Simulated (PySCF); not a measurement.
**PH3: NMR shifts at several levels of theory**

How much do the NMR shifts of PH3 (`P`) depend on the level of theory, and what does each level cost?

The runs use PySCF 2.14.0, with density-fitted response routines of our own; the level of theory stands in each step. All values are computed, except where a source is named. Atoms count from 0, in the outputs and in this text.

## Step 1: The starting structure

4 atoms, charge 0, multiplicity 1; geometry from: PBE0-D3(BJ)/def2-SVP.

Bonds of the start (Å): P0–H1 1.43, P0–H2 1.43, P0–H3 1.43.

## Step 2: NMR shieldings: OPBE/pcSseg-1

The job: settings as JSON, then the geometry in Å.

```
{"job": {"kind": "nmr", "xc": "OPBE", "basis": "pcSseg-1", "pop": false}, "charge": 0, "multiplicity": 1}
P     -0.004502     0.003946     0.574250
H     -0.470318     1.098407    -0.217496
H      1.197197    -0.131833    -0.186705
H     -0.701907    -0.960970    -0.215769
```

With the program's defaults for keys left out, this is: GIAO OPBE/pcSseg-1 NMR shielding, non-relativistic, gas phase.

The program printed:

```text
coarse grid: 3488 points
cycle   1  E = -343.0824369239  dE = -1.592e-01  |g| = 1.054e-01  |ddm| = 1.529e+00
cycle   2  E = -343.0830941018  dE = -6.572e-04  |g| = 1.086e-01  |ddm| = 4.567e-01
cycle   3  E = -343.0872212535  dE = -4.127e-03  |g| = 1.560e-02  |ddm| = 2.114e-01
cycle   4  E = -343.0872598001  dE = -3.855e-05  |g| = 2.143e-03  |ddm| = 1.449e-02
cycle   5  E = -343.0872612538  dE = -1.454e-06  |g| = 6.436e-04  |ddm| = 3.100e-03
final grid: 28048 points
cycle   6  E = -343.0965553547  dE = -3.814e-05  |g| = 5.988e-03  |ddm| = 3.516e-02
cycle   7  E = -343.0965530802  dE =  2.274e-06  |g| = 6.666e-03  |ddm| = 2.124e-02
cycle   8  E = -343.0965673587  dE = -1.428e-05  |g| = 5.316e-04  |ddm| = 1.104e-02
cycle   9  E = -343.0965674091  dE = -5.045e-08  |g| = 1.147e-04  |ddm| = 5.777e-04
cycle  10  E = -343.0965674140  dE = -4.875e-09  |g| = 1.224e-05  |ddm| = 1.423e-04
cycle  11  E = -343.0965674140  dE = -5.673e-11  |g| = 2.885e-07  |ddm| = 1.917e-05
converged SCF energy = -343.0965674140

GIAO shielding tensors (ppm)
atom      isotropic    diamagn.    paramagn.     s11        s22        s33       span
  0 P      585.902     966.131    -380.229    543.535    607.074    607.098     63.562
  1 H       29.185      28.892       0.293     25.036     26.035     36.483     11.447
  2 H       29.185      28.891       0.295     25.037     26.036     36.484     11.448
  3 H       29.185      28.894       0.291     25.037     26.036     36.484     11.447
```

Wall time 0.6 s (1 thread, shared host).

The references, computed at this level on geometries of the same kind, shield at (ppm): 1H TMS 31.23, 31P H3PO4 323.9. Their shielding less the atom's gives the shift. The references are single molecules in the gas phase, so shifts against H2O, NH3, PH3, H3PO4 or CFCl3 are not on the usual liquid scales and can be off by tens of ppm. Atoms listed in one row are averaged.

| atoms | environment | σ (ppm) | δ (ppm) |
| --- | --- | --- | --- |
| H1, H2, H3 | hydrogen on a phosphorus | 29.19 | 2.04 |
| P0 | phosphorus bonded to 3 H | 585.9 | -262.0 |

## Step 3: Nuclear shieldings: B97-D/pcSseg-1

The job: settings as JSON, then the geometry in Å.

```
{"job": {"kind": "nmr", "xc": "B97-D", "basis": "pcSseg-1", "pop": false}, "charge": 0, "multiplicity": 1}
P     -0.004502     0.003946     0.574250
H     -0.470318     1.098407    -0.217496
H      1.197197    -0.131833    -0.186705
H     -0.701907    -0.960970    -0.215769
```

Method: GIAO B97-D/pcSseg-1 NMR shielding, non-relativistic, gas phase.

The program printed:

```text
coarse grid: 3488 points
cycle   1  E = -343.1254760469  dE = -1.569e-01  |g| = 9.894e-02  |ddm| = 1.519e+00
cycle   2  E = -343.1260098632  dE = -5.338e-04  |g| = 1.077e-01  |ddm| = 4.336e-01
cycle   3  E = -343.1297680387  dE = -3.758e-03  |g| = 1.206e-02  |ddm| = 1.948e-01
cycle   4  E = -343.1297979883  dE = -2.995e-05  |g| = 2.559e-03  |ddm| = 1.446e-02
cycle   5  E = -343.1298003118  dE = -2.324e-06  |g| = 6.459e-04  |ddm| = 3.927e-03
final grid: 28048 points
cycle   6  E = -343.1334127029  dE = -1.285e-05  |g| = 3.239e-03  |ddm| = 8.571e-03
cycle   7  E = -343.1334130888  dE = -3.860e-07  |g| = 1.277e-03  |ddm| = 4.299e-03
cycle   8  E = -343.1334134535  dE = -3.647e-07  |g| = 7.662e-04  |ddm| = 3.258e-03
cycle   9  E = -343.1334136167  dE = -1.632e-07  |g| = 3.291e-05  |ddm| = 1.159e-03
cycle  10  E = -343.1334136171  dE = -3.625e-10  |g| = 7.475e-06  |ddm| = 4.415e-05
converged SCF energy = -343.1334136171

GIAO shielding tensors (ppm)
atom      isotropic    diamagn.    paramagn.     s11        s22        s33       span
  0 P      563.698     965.995    -402.297    524.879    583.096    583.120     58.240
  1 H       29.416      29.273       0.143     25.403     26.407     36.438     11.035
  2 H       29.417      29.272       0.145     25.404     26.407     36.439     11.035
  3 H       29.416      29.276       0.140     25.404     26.407     36.438     11.035
```

It took 0.7 s on 1 thread, shared host.

Key values: δ P0 -255.9, H1 1.99 ppm (means over like atoms).

## Step 4: Shielding tensors: BHandHLYP/pcSseg-1

The job: settings as JSON, then the geometry in Å.

```
{"job": {"kind": "nmr", "xc": "BHandHLYP", "basis": "pcSseg-1", "pop": false}, "charge": 0, "multiplicity": 1}
P     -0.004502     0.003946     0.574250
H     -0.470318     1.098407    -0.217496
H      1.197197    -0.131833    -0.186705
H     -0.701907    -0.960970    -0.215769
```

With the program's defaults for keys left out, this is: GIAO BHandHLYP/pcSseg-1 NMR shielding, non-relativistic, gas phase.

The program printed:

```text
coarse grid: 3488 points
cycle   1  E = -343.1098509952  dE = -2.236e-01  |g| = 9.501e-02  |ddm| = 1.476e+00
cycle   2  E = -343.1136616515  dE = -3.811e-03  |g| = 3.433e-02  |ddm| = 1.708e-01
cycle   3  E = -343.1140402785  dE = -3.786e-04  |g| = 9.801e-03  |ddm| = 5.490e-02
cycle   4  E = -343.1140702970  dE = -3.002e-05  |g| = 2.757e-03  |ddm| = 1.744e-02
cycle   5  E = -343.1140718599  dE = -1.563e-06  |g| = 1.691e-04  |ddm| = 3.866e-03
final grid: 28048 points
cycle   6  E = -343.1171646111  dE = -4.003e-07  |g| = 5.745e-04  |ddm| = 1.816e-03
cycle   7  E = -343.1171646450  dE = -3.387e-08  |g| = 2.992e-04  |ddm| = 1.072e-03
cycle   8  E = -343.1171646602  dE = -1.520e-08  |g| = 1.502e-05  |ddm| = 3.744e-04
cycle   9  E = -343.1171646603  dE = -8.026e-11  |g| = 2.661e-06  |ddm| = 3.442e-05
converged SCF energy = -343.1171646603

GIAO shielding tensors (ppm)
atom      isotropic    diamagn.    paramagn.     s11        s22        s33       span
  0 P      575.947     964.679    -388.732    540.884    593.470    593.488     52.604
  1 H       29.393      29.355       0.038     25.281     26.198     36.700     11.419
  2 H       29.393      29.354       0.040     25.281     26.198     36.701     11.419
  3 H       29.393      29.358       0.035     25.281     26.198     36.700     11.419
```

Run time: 0.5 s. Hardware: 1 thread, shared host.

In short: δ P0 -258.8, H1 2.05 ppm (means over like atoms).

## Step 5: Nuclear shieldings: LC-wPBE/pcSseg-1

The job: settings as JSON, then the geometry in Å.

```
{"job": {"kind": "nmr", "xc": "LC-wPBE", "basis": "pcSseg-1", "pop": false}, "charge": 0, "multiplicity": 1}
P     -0.004502     0.003946     0.574250
H     -0.470318     1.098407    -0.217496
H      1.197197    -0.131833    -0.186705
H     -0.701907    -0.960970    -0.215769
```

Level: GIAO LC-wPBE/pcSseg-1 NMR shielding, non-relativistic, gas phase.

The program printed:

```text
coarse grid: 3488 points
cycle   1  E = -343.0039832865  dE = -2.690e-01  |g| = 1.280e-01  |ddm| = 1.485e+00
cycle   2  E = -343.0109288561  dE = -6.946e-03  |g| = 3.608e-02  |ddm| = 1.759e-01
cycle   3  E = -343.0113463438  dE = -4.175e-04  |g| = 7.389e-03  |ddm| = 4.078e-02
cycle   4  E = -343.0113929045  dE = -4.656e-05  |g| = 2.556e-03  |ddm| = 2.149e-02
cycle   5  E = -343.0113950670  dE = -2.163e-06  |g| = 5.686e-04  |ddm| = 4.874e-03
final grid: 28048 points
cycle   6  E = -343.0234682283  dE = -9.572e-06  |g| = 3.755e-03  |ddm| = 1.257e-02
cycle   7  E = -343.0234689282  dE = -6.999e-07  |g| = 1.663e-03  |ddm| = 2.662e-03
cycle   8  E = -343.0234691695  dE = -2.413e-07  |g| = 6.881e-05  |ddm| = 1.155e-03
cycle   9  E = -343.0234691735  dE = -3.936e-09  |g| = 1.852e-05  |ddm| = 2.592e-04
cycle  10  E = -343.0234691736  dE = -1.500e-10  |g| = 2.468e-06  |ddm| = 5.355e-05
converged SCF energy = -343.0234691736

GIAO shielding tensors (ppm)
atom      isotropic    diamagn.    paramagn.     s11        s22        s33       span
  0 P      583.233     965.444    -382.211    541.884    603.899    603.917     62.033
  1 H       29.234      29.251      -0.017     25.043     25.980     36.678     11.635
  2 H       29.235      29.250      -0.015     25.044     25.981     36.680     11.636
  3 H       29.235      29.255      -0.020     25.044     25.981     36.679     11.636
```

It took 0.8 s on 1 thread, shared host.

Key values: δ P0 -275.2, H1 2.09 ppm (means over like atoms).

## Step 6: Shielding tensors: LDA/pcSseg-2

The job: settings as JSON, then the geometry in Å.

```
{"job": {"kind": "nmr", "xc": "LDA", "basis": "pcSseg-2", "pop": false}, "charge": 0, "multiplicity": 1}
P     -0.004502     0.003946     0.574250
H     -0.470318     1.098407    -0.217496
H      1.197197    -0.131833    -0.186705
H     -0.701907    -0.960970    -0.215769
```

Method: GIAO LDA/pcSseg-2 NMR shielding, non-relativistic, gas phase.

The program printed:

```text
coarse grid: 3488 points
cycle   1  E = -341.8572611531  dE = -1.619e-01  |g| = 1.697e-01  |ddm| = 1.187e+00
cycle   2  E = -341.8568695685  dE =  3.916e-04  |g| = 1.482e-01  |ddm| = 3.618e-01
cycle   3  E = -341.8643305309  dE = -7.461e-03  |g| = 5.411e-02  |ddm| = 2.167e-01
cycle   4  E = -341.8647962249  dE = -4.657e-04  |g| = 3.871e-03  |ddm| = 3.821e-02
cycle   5  E = -341.8648000612  dE = -3.836e-06  |g| = 1.272e-03  |ddm| = 4.270e-03
final grid: 28048 points
cycle   6  E = -341.8647076749  dE = -4.794e-06  |g| = 1.910e-03  |ddm| = 8.536e-03
cycle   7  E = -341.8647076202  dE =  5.471e-08  |g| = 1.766e-03  |ddm| = 2.596e-03
cycle   8  E = -341.8647084868  dE = -8.667e-07  |g| = 2.525e-04  |ddm| = 1.593e-03
cycle   9  E = -341.8647085081  dE = -2.124e-08  |g| = 5.583e-05  |ddm| = 3.042e-04
cycle  10  E = -341.8647085087  dE = -5.876e-10  |g| = 2.573e-06  |ddm| = 3.857e-05
converged SCF energy = -341.8647085087

GIAO shielding tensors (ppm)
atom      isotropic    diamagn.    paramagn.     s11        s22        s33       span
  0 P      573.610     966.351    -392.741    521.915    599.447    599.467     77.553
  1 H       28.819      28.692       0.127     24.733     25.651     36.074     11.341
  2 H       28.820      28.692       0.128     24.733     25.651     36.075     11.342
  3 H       28.820      28.695       0.125     24.733     25.651     36.075     11.341
```

Run time: 1.1 s. Hardware: 1 thread, shared host.

In short: δ P0 -314.5, H1 1.95 ppm (means over like atoms).

## Step 7: Shielding tensors: BLYP/pcSseg-2

The job: settings as JSON, then the geometry in Å.

```
{"job": {"kind": "nmr", "xc": "BLYP", "basis": "pcSseg-2", "pop": false}, "charge": 0, "multiplicity": 1}
P     -0.004502     0.003946     0.574250
H     -0.470318     1.098407    -0.217496
H      1.197197    -0.131833    -0.186705
H     -0.701907    -0.960970    -0.215769
```

Method: GIAO BLYP/pcSseg-2 NMR shielding, non-relativistic, gas phase.

The program printed:

```text
coarse grid: 3488 points
cycle   1  E = -343.1438512381  dE = -1.624e-01  |g| = 1.374e-01  |ddm| = 1.198e+00
cycle   2  E = -343.1448336537  dE = -9.824e-04  |g| = 1.092e-01  |ddm| = 3.071e-01
cycle   3  E = -343.1488869904  dE = -4.053e-03  |g| = 4.206e-02  |ddm| = 1.690e-01
cycle   4  E = -343.1491900817  dE = -3.031e-04  |g| = 4.473e-03  |ddm| = 3.383e-02
cycle   5  E = -343.1491955816  dE = -5.500e-06  |g| = 1.488e-03  |ddm| = 5.439e-03
final grid: 28048 points
cycle   6  E = -343.1533606250  dE = -7.791e-06  |g| = 2.585e-03  |ddm| = 9.265e-03
cycle   7  E = -343.1533599428  dE =  6.822e-07  |g| = 2.873e-03  |ddm| = 4.570e-03
cycle   8  E = -343.1533623122  dE = -2.369e-06  |g| = 2.710e-04  |ddm| = 2.835e-03
cycle   9  E = -343.1533623340  dE = -2.179e-08  |g| = 5.658e-05  |ddm| = 3.281e-04
cycle  10  E = -343.1533623348  dE = -7.951e-10  |g| = 6.733e-06  |ddm| = 4.223e-05
converged SCF energy = -343.1533623348

GIAO shielding tensors (ppm)
atom      isotropic    diamagn.    paramagn.     s11        s22        s33       span
  0 P      546.850     965.591    -418.742    505.309    567.608    567.631     62.322
  1 H       29.423      29.508      -0.086     25.596     26.590     36.082     10.486
  2 H       29.423      29.508      -0.085     25.596     26.590     36.083     10.487
  3 H       29.423      29.511      -0.088     25.596     26.590     36.083     10.487
```

It took 1.4 s on 1 thread, shared host.

This run: δ P0 -275.6, H1 1.95 ppm (means over like atoms).

(Part 1 of 2 ends here.)
